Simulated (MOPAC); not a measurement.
# PM7 run of C3H5Cl (1-chloro-1-propene(Z))

Aim: the adiabatic ionisation energy of C3H5Cl (1-chloro-1-propene(Z)) at PM7, from 2 runs. 

Program for the calculation: MOPAC 23.2.5.

3 further runs of the same task are left out: 3 set aside as unsound or not needed.

## Step 1: The molecule

C3H5Cl has 9 atoms, charge 0, and is taken as a singlet. SMILES: `C/C=C\Cl`. All atoms were displaced at random from a relaxed shape. The run starts from this shape.

Bond lengths: C1–C2 1.486 Å, C2–C3 1.312 Å, C3–Cl4 1.730 Å, C1–H5 1.081 Å, C1–H6 1.105 Å, C1–H7 1.076 Å, C2–H8 1.081 Å, C3–H9 1.077 Å. Some angles: C1–C2–C3 124.7°, C2–C3–Cl4 123.3°, C1–C2–H8 117.5°, C3–C2–H8 117.7°, C2–C1–H5 110.3°, C2–C1–H6 110.1°, C2–C1–H7 113.6°, C2–C3–H9 125.1°, Cl4–C3–H9 111.6°, H5–C1–H6 106.7°.

## Step 2: A structure relaxation at PM7

c3h5cl.mop reads:

```
PM7 CHARGE=0 EF BONDS GNORM=0.01 CYCLES=300 GRADIENTS DISP AUX(PRECISION=9) THREADS=1
C3H5Cl optimise
C/C=C\Cl
C     -0.016612 1     0.949592 1    -0.622300 1
C      0.582267 1    -0.208782 1     0.090214 1
C     -0.102494 1    -1.131171 1     0.724927 1
Cl    -1.830980 1    -1.161572 1     0.781407 1
H     -0.685442 1     0.607545 1    -1.398988 1
H     -0.624297 1     1.552364 1     0.076194 1
H      0.712130 1     1.611021 1    -1.056311 1
H      1.660848 1    -0.263126 1     0.135035 1
H      0.326343 1    -1.962590 1     1.258056 1
```

Started as:

```bash
$ mopac c3h5cl.mop
```

c3h5cl.out:

```text
MOPAC v23.2.5
PM7 CALCULATION RESULTS
[...]
 *  GNORM      - EXIT WHEN GRADIENT NORM DROPS BELOW 0.010
[...]
           Empirical Formula: C3 H5 Cl  =     9 atoms
      MOLECULAR POINT GROUP   :   Cs
[...]
 CYCLE:     1 TIME:   0.008 TIME LEFT:  2.00D  GRAD.:   183.526 HEAT: -2.851979
[...]
 CYCLE:    49 TIME:   0.000 TIME LEFT:  2.00D  GRAD.:     0.020 HEAT: -4.819229
[...]
     SCF FIELD WAS ACHIEVED
[...]
                              SUM =         -4.81923 KCAL/MOL = FINAL HEAT OF FORMATION
          TOTAL ENERGY            =       -702.64548 EV
          ELECTRONIC ENERGY       =      -2140.78107 EV
          CORE-CORE REPULSION     =       1438.13559 EV
          COSMO AREA              =        108.62 SQUARE ANGSTROMS
          COSMO VOLUME            =         94.81 CUBIC ANGSTROMS
          GRADIENT NORM           =          0.02005          =       0.00668 PER ATOM
          IONIZATION POTENTIAL    =          9.972177 EV
          HOMO LUMO ENERGIES (EV) =         -9.972  0.472
          NO. OF FILLED LEVELS    =         12
          MOLECULAR WEIGHT        =         76.5255         POINT GROUP:  Cs
[...]
                             CARTESIAN COORDINATES
   1    C       -0.037486475     0.936502572    -0.607510729
   2    C        0.586055668    -0.206775706     0.107385292
   3    C       -0.096728964    -1.160465603     0.736684219
   4   Cl       -1.813431490    -1.132192542     0.766657368
   5    H       -0.700210468     0.595156218    -1.419896283
   6    H       -0.660875352     1.546699184     0.066859117
   7    H        0.704431732     1.608883788    -1.057639352
   8    H        1.679137167    -0.230105183     0.091964149
   9    H        0.302101351    -2.010278320     1.269259110
           Empirical Formula: C3 H5 Cl  =     9 atoms
      MOLECULAR POINT GROUP   :   Cs
[...]
              NET ATOMIC CHARGES AND DIPOLE CONTRIBUTIONS
  ATOM NO.   TYPE          CHARGE      No. of ELECS.   s-Pop       p-Pop       d-Pop
    1          C          -0.444650        4.4446     1.04609     3.39856
    2          C          -0.113880        4.1139     1.08735     3.02653
    3          C          -0.154403        4.1544     1.12185     3.03255
    4         Cl          -0.105176        7.1052     1.98051     5.11859     0.00608
    5          H           0.169143        0.8309     0.83086
    6          H           0.169160        0.8308     0.83084
    7          H           0.152587        0.8474     0.84741
    8          H           0.158448        0.8416     0.84155
    9          H           0.168771        0.8312     0.83123
 DIPOLE           X         Y         Z       TOTAL
 POINT-CHG.     1.681     0.660    -0.470     1.866
 HYBRID         0.062     0.037    -0.026     0.077
 SUM            1.742     0.698    -0.496     1.941
[...]
 * JOB ENDED NORMALLY *
[...]
```

It took 0.18 s on 1 thread of Arm Neoverse N1, shared host.

Steps, from the record of the run:

```
step  energy from the first frame kept (eV)  largest force (eV/Å)
   0                                 0.0000                5.8268
   2                                -0.0618                1.0484
   4                                -0.0782                0.7127
   6                                -0.0823                0.1832
   8                                -0.0840                0.0840
  10                                -0.0845                0.0395
  12                                -0.0849                0.0429
  14                                -0.0851                0.0243
  16                                -0.0853                0.0176
  18                                -0.0853                0.0054
  20                                -0.0853                0.0069
  22                                -0.0853                0.0026
  24                                -0.0853                0.0008
  26                                -0.0853                0.0008
  28                                -0.0853                0.0011
  30                                -0.0853                0.0015
  32                                -0.0853                0.0027
  34                                -0.0853                0.0022
  36                                -0.0853                0.0039
  38                                -0.0853                0.0008
  40                                -0.0853                0.0005
  42                                -0.0853                0.0005
  44                                -0.0853                0.0005
  46                                -0.0853                0.0005
  48                                -0.0853                0.0005
```

After the run. Bond lengths: C1–C2 1.486 Å, C2–C3 1.331 Å, C3–Cl4 1.717 Å, C1–H5 1.103 Å, C1–H6 1.103 Å, C1–H7 1.098 Å, C2–H8 1.093 Å, C3–H9 1.079 Å. Some angles: C1–C2–C3 124.3°, C2–C3–Cl4 120.6°, C1–C2–H8 115.4°, C3–C2–H8 120.3°, C2–C1–H5 111.6°, C2–C1–H6 111.6°, C2–C1–H7 112.6°, C2–C3–H9 127.4°, Cl4–C3–H9 111.9°, H5–C1–H6 106.4°.

## Step 3: The doublet cation: a structure relaxation at PM7

run.mop reads:

```
DISP GNORM=0.05 CYCLES=300 DOUBLET CHARGE=1 UHF PM7 AUX(PRECISION=6) T=10M THREADS=1
PM7 optimise

C     -0.037486 1     0.936503 1    -0.607511 1
C      0.586056 1    -0.206776 1     0.107385 1
C     -0.096729 1    -1.160466 1     0.736684 1
Cl    -1.813431 1    -1.132193 1     0.766657 1
H     -0.700210 1     0.595156 1    -1.419896 1
H     -0.660875 1     1.546699 1     0.066859 1
H      0.704432 1     1.608884 1    -1.057639 1
H      1.679137 1    -0.230105 1     0.091964 1
H      0.302101 1    -2.010278 1     1.269259 1
```

Started as:

```bash
$ mopac run.mop
```

run.out, cut to the lines that bear on the results:

```text
MOPAC v23.2.5
PM7 CALCULATION RESULTS
[...]
 *  GNORM      - EXIT WHEN GRADIENT NORM DROPS BELOW 0.050
[...]
           Empirical Formula: C3 H5 Cl  =     9 atoms
      MOLECULAR POINT GROUP   :   Cs
[...]
 CYCLE:     1 TIME:   0.023 TIME LEFT: 10.00M  GRAD.:   170.878 HEAT:  218.3452
[...]
 CYCLE:    31 TIME:   0.008 TIME LEFT: 10.00M  GRAD.:     0.045 HEAT:  211.2865
[...]
     SCF FIELD WAS ACHIEVED
[...]
                              SUM =        211.28650 KCAL/MOL = FINAL HEAT OF FORMATION
          TOTAL ENERGY            =       -693.27395 EV
          ELECTRONIC ENERGY       =      -2130.65024 EV
          CORE-CORE REPULSION     =       1437.37630 EV
          COSMO AREA              =        108.94 SQUARE ANGSTROMS
          COSMO VOLUME            =         94.97 CUBIC ANGSTROMS
          GRADIENT NORM           =          0.04525          =       0.01508 PER ATOM
          IONIZATION POTENTIAL    =         15.900678 EV
          ALPHA SOMO LUMO (EV)    =        -15.901 -6.569
          BETA  SOMO LUMO (EV)    =        -16.784 -8.705
          NO. OF ALPHA ELECTRONS  =         12
          NO. OF BETA  ELECTRONS  =         11
          MOLECULAR WEIGHT        =         76.5255         POINT GROUP:  Cs
[...]
                             CARTESIAN COORDINATES
[...]
              NET ATOMIC CHARGES AND DIPOLE CONTRIBUTIONS
  ATOM NO.   TYPE          CHARGE      No. of ELECS.   s-Pop       p-Pop       d-Pop
    1          C          -0.528970        4.5290     1.05450     3.47447
    2          C           0.189811        3.8102     1.14967     2.66052
    3          C          -0.161867        4.1619     1.17402     2.98784
    4         Cl           0.361631        6.6384     1.97921     4.65212     0.00704
    5          H           0.239362        0.7606     0.76064
    6          H           0.239468        0.7605     0.76053
    7          H           0.223799        0.7762     0.77620
    8          H           0.206284        0.7937     0.79372
    9          H           0.230482        0.7695     0.76952
 DIPOLE           X         Y         Z       TOTAL
 POINT-CHG.     2.428     0.982    -0.700     2.711
 HYBRID         0.081    -0.000    -0.004     0.081
 SUM            2.509     0.981    -0.704     2.784
[...]
                    (S**2)  =    0.754542
[...]
 * JOB ENDED NORMALLY *
[...]
```

Wall time 0.18 s (1 thread of Arm Neoverse N1, shared host).

Step by step:

```
step  energy from the first frame kept (eV)  largest force (eV/Å)
   0                                 0.0000                5.3428
   2                                -0.2138                2.3974
   4                                -0.2992                0.2379
   6                                -0.3013                0.2746
   8                                -0.3036                0.0479
  10                                -0.3046                0.0678
  12                                -0.3056                0.0325
  14                                -0.3060                0.0216
  16                                -0.3060                0.0094
  18                                -0.3061                0.0028
  20                                -0.3061                0.0019
  22                                -0.3061                0.0034
  24                                -0.3061                0.0015
  26                                -0.3061                0.0122
  28                                -0.3061                0.0034
  30                                -0.3061                0.0010
```

After the run. Bond lengths: C1–C2 1.443 Å, C2–C3 1.403 Å, C3–Cl4 1.616 Å, C1–H5 1.119 Å, C1–H6 1.119 Å, C1–H7 1.113 Å, C2–H8 1.111 Å, C3–H9 1.105 Å. Some angles: C1–C2–C3 124.2°, C2–C3–Cl4 122.5°, C1–C2–H8 117.8°, C3–C2–H8 118.0°, C2–C1–H5 114.1°, C2–C1–H6 114.1°, C2–C1–H7 114.4°, C2–C3–H9 121.0°, Cl4–C3–H9 116.5°, H5–C1–H6 102.6°.

## Step 4: What came out

Level: PM7.

```
                                                               quantity           value
                                    run 1, PM7: total energy at the end    -25.82175 Eh
                                              run 1, PM7: dipole moment          1.94 D
                                                run 1, PM7: HOMO energy        -9.97 eV
                                                run 1, PM7: LUMO energy         0.47 eV
                                              run 1, PM7: HOMO–LUMO gap        10.44 eV
                                          run 1, PM7: dispersion energy    -1.24 kJ/mol
                                          run 1, PM7: heat of formation   -4.8 kcal/mol
                                doublet cation: total energy at the end    -25.47735 Eh
                             doublet cation: HOMO energy (over α and β)       -15.90 eV
                             doublet cation: LUMO energy (over α and β)        -8.71 eV
                                      doublet cation: dispersion energy    -1.27 kJ/mol
                                      doublet cation: heat of formation  211.3 kcal/mol
                                                   doublet cation: ⟨S²⟩           0.755
adiabatic ionisation energy (to the doublet cation, no zero-point term)        9.371 eV
```

The adiabatic ionisation energy (to the doublet cation, no zero-point term) is 9.37 eV (216 kcal/mol). The optimisation (run 1, PM7) took 48 steps and changed the energy by -0.085 eV. The optimisation (doublet cation) took 30 steps and changed the energy by -0.306 eV.
